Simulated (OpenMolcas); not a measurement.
# A workflow on triplet LiOH

We compute a single-point energy (UHF/STO-3G), then a single-point energy (CASSCF(2,2)/STO-3G), then a single-point energy (CASPT2(2,2)/STO-3G), then a single-point energy (SC-NEVPT2(2,2)/STO-3G), then a single-point energy (MRCI(2,2)/STO-3G) of triplet LiOH. 

The results are computed with OpenMolcas 26.06.

**1. The structure to begin with**

LiOH has 3 atoms, charge 0, and is taken as a triplet. SMILES of the parent species: `[Li][OH]`. The shape comes from GFN2-xTB, which is rough for such elements, and wasn't checked as a minimum. That shape belongs to the parent species and isn't relaxed for this state.

Bond lengths: Li1–O2 1.525 Å, O2–H3 0.949 Å. Angles: Li1–O2–H3 179.8°.

**2. A single-point energy at UHF/STO-3G (run 1)**

The input, coord.xyz:

```xyz
3

Li     0.946120     0.730610     0.589190
O     -0.135800    -0.106190    -0.084710
H     -0.810320    -0.624420    -0.504480
```

The input, step1.inp:

```
* HLiO Hartree-Fock

&GATEWAY
  BASLIB = $CurrDir
  COORD = coord.xyz
  BASIS = STO-3G
  GROUP = NoSym

&SEWARD

&SCF
  UHF
  SPIN = 3
  SCRAMBLE = 0.25
  PRORBITALS = 1 1
```

The basis set STO-3G is read from a file made from the Basis Set Exchange's data (not shown).

The run is started by

```sh
$ export MOLCAS_MEM=1860
$ pymolcas step1.inp > step1.log
```

Output:

```text
--- Start Module: gateway ---
[...]
--- Stop Module: gateway /rc=_RC_ALL_IS_WELL_ ---
--- Start Module: seward ---
[...]
      Basis functions           11
--- Stop Module: seward /rc=_RC_ALL_IS_WELL_ ---
--- Start Module: scf ---
[...]
       Convergence after  15 Iterations
[...]
::    Total SCF energy                                -81.7051650205
[...]
      Total spin, S                                     1.0010873825
[...]
      Total electronic charge=   12.000000
      Total            charge=   -0.000000
[...]
      Dipole Moment (debye):
      Origin of the operator (angstrom)=    0.1519    0.1165    0.0945
                   X= -4.3071E+00               Y= -3.3262E+00               Z= -2.6830E+00           Total=  6.0674E+00
      Quadrupole Moment (debye*angstrom):
[...]
--- Stop Module: scf /rc=_RC_ALL_IS_WELL_ ---
[...]
```

Run time: 1.5 s. Hardware: 1 thread of Arm Neoverse V2, shared host; peak memory 0.37 GiB.

**3. A single-point energy at CASSCF(2,2)/STO-3G (run 2)**

coord.xyz is that of step 2.

The input, step2.input:

```
>>> EXPORT MOLCAS_PRINT=2

&GATEWAY
  BasLib
  $CurrDir
  Coord
  coord.xyz
  Basis
  STO-3G
  Group
  NoSym

&SEWARD

&RASSCF
  FileOrb
  $CurrDir/step1.UnaOrb
  Spin
  3
  Nactel
  2 0 0
  Inactive
  5
  Ras2
  2
  OrbListing
  Nothing
```

The basis set STO-3G is read from a file made from the Basis Set Exchange's data (not shown).

The run is started by

```sh
$ export MOLCAS_MEM=1860
$ pymolcas step2.input > step2.log
```

Output:

```text
--- Start Module: gateway ---
[...]
--- Stop Module: gateway /rc=_RC_ALL_IS_WELL_ ---
--- Start Module: seward ---
[...]
      Basis functions           11
--- Stop Module: seward /rc=_RC_ALL_IS_WELL_ ---
--- Start Module: rasscf ---
[...]
      Number of active orbitals                  2
[...]
      Spin quantum number                      1.0
[...]
      Active orbitals                            2
[...]
      Number of CSFs                             1
[...]
      Number of root(s) required                 1
[...]
      Convergence after  8 iterations
[...]
      printout of CI-coefficients larger than  0.05 for root  1
      energy=     -81.703831
      conf/sym  11     Coeff  Weight
             1  uu   1.00000 1.00000
      Natural orbitals and occupation numbers for root  1
      sym 1:   1.000000   1.000000
      ************************************************************************************************************************
      *                                                    Final results                                                     *
[...]
::    RASSCF root number  1 Total energy:    -81.70383099
[...]
      Total electronic charge=   12.000000
      Total            charge=   -0.000000
[...]
      Dipole Moment (debye):
      Origin of the operator (angstrom)=    0.1519    0.1165    0.0945
                   X= -4.3063E+00               Y= -3.3253E+00               Z= -2.6821E+00           Total=  6.0660E+00
      Quadrupole Moment (debye*angstrom):
[...]
--- Stop Module: rasscf /rc=_RC_ALL_IS_WELL_ ---
[...]
```

Wall time 1.5 s (1 thread of Arm Neoverse V2, shared host); peak memory 0.37 GiB.

**4. The energy at CASPT2(2,2)/STO-3G (run 3)**

coord.xyz is that of step 3.

The input, step3.inp:

```
&GATEWAY
 BASLIB
 $CurrDir
 COORD
 coord.xyz
 BASIS
 STO-3G
 GROUP
 NoSym

&SEWARD

&RASSCF
 FILEORB
 $CurrDir/step2.RasOrb
 SPIN
 3
 NACTEL
 2 0 0
 INACTIVE
 5
 RAS2
 2
 ORBLISTING
 Nothing

&CASPT2
 IMAGINARY
 0.1
 FROZEN
 1
```

The basis set STO-3G is read from a file made from the Basis Set Exchange's data (not shown).

The run is started by

```sh
$ export MOLCAS_MEM=1860
$ pymolcas step3.inp > step3.log
```

Output:

```text
--- Start Module: gateway ---
[...]
--- Stop Module: gateway /rc=_RC_ALL_IS_WELL_ ---
[...]
      Basis functions           11
[...]
--- Start Module: rasscf ---
[...]
      Number of active orbitals                  2
[...]
      Spin quantum number                      1.0
[...]
      Active orbitals                            2
[...]
      Number of CSFs                             1
[...]
      Number of root(s) required                 1
[...]
      Convergence after  4 iterations
[...]
      printout of CI-coefficients larger than  0.05 for root  1
      energy=     -81.703831
      conf/sym  11     Coeff  Weight
             1  uu   1.00000 1.00000
      Natural orbitals and occupation numbers for root  1
      sym 1:   1.000000   1.000000
      ************************************************************************************************************************
      *                                                    Final results                                                     *
[...]
::    RASSCF root number  1 Total energy:    -81.70383099
[...]
      Total electronic charge=   12.000000
      Total            charge=   -0.000000
[...]
      Dipole Moment (debye):
      Origin of the operator (angstrom)=    0.1519    0.1165    0.0945
                   X= -4.3063E+00               Y= -3.3254E+00               Z= -2.6824E+00           Total=  6.0661E+00
      Quadrupole Moment (debye*angstrom):
[...]
--- Stop Module: rasscf /rc=_RC_ALL_IS_WELL_ ---
--- Start Module: caspt2 ---
[...]
 ###    WARNING: User changed nr of frozen orbitals.                         ###
 ###############################################################################
[...]
      E2 (Variational):          -0.0255425723
      Total energy:             -81.7293735642
[...]
      Reference weight:           0.98965
[...]
::    CASPT2 Root  1     Total energy:    -81.72937356
[...]
--- Stop Module: caspt2 /rc=_RC_ALL_IS_WELL_ ---
[...]
```

Run time: 1.5 s. Hardware: 1 thread of Arm Neoverse V2, shared host; peak memory 0.37 GiB.

**5. The energy at SC-NEVPT2(2,2)/STO-3G (run 4)**

coord.xyz is that of step 4.

The input, step4.inp:

```
>>> EXPORT MOLCAS_PRINT=2

&GATEWAY
 BasLib=$CurrDir
 Coord=coord.xyz
 Basis=STO-3G
 Group=NoSym

&SEWARD

&RASSCF
 FileOrb=$CurrDir/step2.RasOrb
 Spin=3
 Nactel=2 0 0
 Inactive=5
 Ras2=2
 OrbListing=Nothing

&CASPT2
 SC-NEVPT2
 Frozen=1
```

The basis set STO-3G is read from a file made from the Basis Set Exchange's data (not shown).

The run is started by

```sh
$ export MOLCAS_MEM=1860
$ pymolcas step4.inp > step4.log
```

Output:

```text
--- Start Module: gateway ---

                                              &GATEWAY

                       available to each process: 1.9 GB of memory, 1 thread

 Basis Set     1 Label: LI.STO-3G
 Basis set is read from library:.
 basistype.tbl is not found

 Basis Set     2 Label: O.STO-3G
 Basis set is read from library:.
 basistype.tbl is not found

 Basis Set     3 Label: H.STO-3G
 Basis set is read from library:.
 basistype.tbl is not found

++    Symmetry information:
      ---------------------

                    Character Table for C1

                             E
                    a        1  x, y, xy, Rz, z, xz, Ry, yz, Rx, I
--

++    Basis set information:
      ----------------------

      Basis set label: LI.STO-3G.........

      Electronic valence basis set:
      ------------------
      Associated Effective Charge   3.000000 au
      Associated Actual Charge      3.000000 au
      Nuclear Model: Point charge

      Shell  nPrim  nBasis  Cartesian Spherical Contaminant
         s       6       2        X
[... 113 lines left out ...]
      Nuclear repulsion energy =   13.43419201
[... 76 lines left out ...]
      Convergence after  4 iterations
[... 10 lines left out ...]
      printout of CI-coefficients larger than  0.05 for root  1
[... 1 line left out ...]
      conf/sym  11     Coeff  Weight
[... 6 lines left out ...]
      *                                                    Final results                                                     *
[... 6 lines left out ...]
      RASSCF energy for state  1                    -81.70383099
[... 12 lines left out ...]
::    RASSCF root number  1 Total energy:    -81.70383099
[... 29 lines left out ...]
      Dipole Moment (debye):
[... 28 lines left out ...]
      Spin density orbitals for root   1 are written to the SPDORB.1 file
[... 56 lines left out ...]
      Imaginary shift                            0.00
[... 11 lines left out ...]
++ NEVPT2 computation for group   1

********************************************************************************
 Multi-State initialization phase begins for group   1
--------------------------------------------------------------------------------
********************************************************************************
 Compute H0 matrices for state    1
--------------------------------------------------------------------------------
--------------------------------------------------------------------------------
 H0 matrices have been computed.

********************************************************************************
  NEVPT2 EQUATION SOLUTION
--------------------------------------------------------------------------------
 ###############################################################################
 ###    Location: AixRd                                                      ###
 ###    File: LUCIEX                                                         ###
 ###    Premature abort while reading buffer from disk                       ###
 ###    End of file reached                                                  ###
 ###############################################################################

--- Stop Module: caspt2 /rc=-6 ---

.########################.
.# Non-zero return code #.
.########################.

    Timing: Wall=1.35 User=0.97 System=0.31
```

Wall time 1.6 s (1 thread of Arm Neoverse V2, shared host); peak memory 0.37 GiB.

The program stopped with an error.

**6. A single-point energy at MRCI(2,2)/STO-3G (run 5)**

coord.xyz is that of step 5.

The input, step5.input:

```
>>> EXPORT MOLCAS_PRINT=2

&GATEWAY
  BasLib
  $CurrDir
  Coord
  coord.xyz
  Basis
  STO-3G
  Group
  NoSym

&SEWARD

&RASSCF
  FileOrb
  $CurrDir/step2.RasOrb
  Spin
  3
  Nactel
  2 0 0
  Inactive
  5
  Ras2
  2
  OrbListing
  Nothing

&MOTRA
  LumOrb
  Frozen
  1

&GUGA
  Electrons
  10
  Spin
  3
  Inactive
  4
  Active
  2
  CIAll
  1

&MRCI
  SDCI
```

The basis set STO-3G is read from a file made from the Basis Set Exchange's data (not shown).

The run is started by

```sh
$ export MOLCAS_MEM=1860
$ pymolcas step5.input > step5.log
```

Output:

```text
--- Start Module: gateway ---
[...]
--- Stop Module: gateway /rc=_RC_ALL_IS_WELL_ ---
[...]
      Basis functions           11
[...]
      Number of active orbitals                  2
[...]
      Spin quantum number                      1.0
[...]
      Active orbitals                            2
[...]
      Number of CSFs                             1
[...]
      Number of root(s) required                 1
[...]
      Convergence after  4 iterations
[...]
      printout of CI-coefficients larger than  0.05 for root  1
      energy=     -81.703831
      conf/sym  11     Coeff  Weight
             1  uu   1.00000 1.00000
      Natural orbitals and occupation numbers for root  1
      sym 1:   1.000000   1.000000
      ************************************************************************************************************************
      *                                                    Final results                                                     *
[...]
::    RASSCF root number  1 Total energy:    -81.70383099
[...]
      Dipole Moment (debye):
      Origin of the operator (angstrom)=    0.1519    0.1165    0.0945
                   X= -4.3063E+00               Y= -3.3254E+00               Z= -2.6824E+00           Total=  6.0661E+00
      Quadrupole Moment (debye*angstrom):
[...]
      *** WARNING: Default frozen orbitals is overwritten by user input.
      *** Default values:   2
[...]
--- Start Module: guga ---
[...]
--- Stop Module: guga /rc=_RC_ALL_IS_WELL_ ---
--- Start Module: mrci ---
[...]
       (But an ACPF correction will be computed)
       USE THE DEFAULT ACPF G-VALUE GFAC=  0.20000000000000001
[...]
                      CI ENERGY:   -81.73793403
[...]
                ACPF CORRECTION:    -0.00058814
[...]
      Total electronic charge=   12.000000
      Total            charge=   -0.000000
[...]
     ACPF CORRECTION:     -0.00058814
[...]
  CI State   1     Total energy:    -81.73793403     QDav:     -0.00073836     QACPF:     -0.00058814
[...]
--- Stop Module: mrci /rc=_RC_ALL_IS_WELL_ ---
[...]
```

Run time: 1.6 s. Hardware: 1 thread of Arm Neoverse V2, shared host; peak memory 0.37 GiB.

**7. Summary of results**

| quantity | value |
| --- | --- |
| run 1, UHF/STO-3G: total energy | -81.70517 Eh |
| run 1, UHF/STO-3G: dipole moment | 6.07 D |
| run 1, UHF/STO-3G: HOMO energy (highest over α and β) | -3.49 eV |
| run 1, UHF/STO-3G: LUMO energy (lowest over α and β) | 2.92 eV |
| run 1, UHF/STO-3G: ⟨S²⟩ | 2.003 |
| run 2, CASSCF(2,2)/STO-3G: total energy | -81.70383 Eh |
| run 2, CASSCF(2,2)/STO-3G: dipole moment (CASSCF density) | 6.07 D |
| run 3, CASPT2(2,2)/STO-3G: total energy | -81.72937 Eh |
| run 3, CASPT2(2,2)/STO-3G: dipole moment (CASSCF density) | 6.07 D |
| run 5, MRCI(2,2)/STO-3G: total energy | -81.73793 Eh |
| run 5, MRCI(2,2)/STO-3G: dipole moment (CASSCF density) | 6.07 D |
| run 4, SC-NEVPT2(2,2)/STO-3G | no result (crashed) |

In words: Mulliken charges (run 5, MRCI(2,2)/STO-3G) of the CASSCF density run from -0.20 on Li1 to +0.28 on H3. 1 of the 5 runs did not end normally.
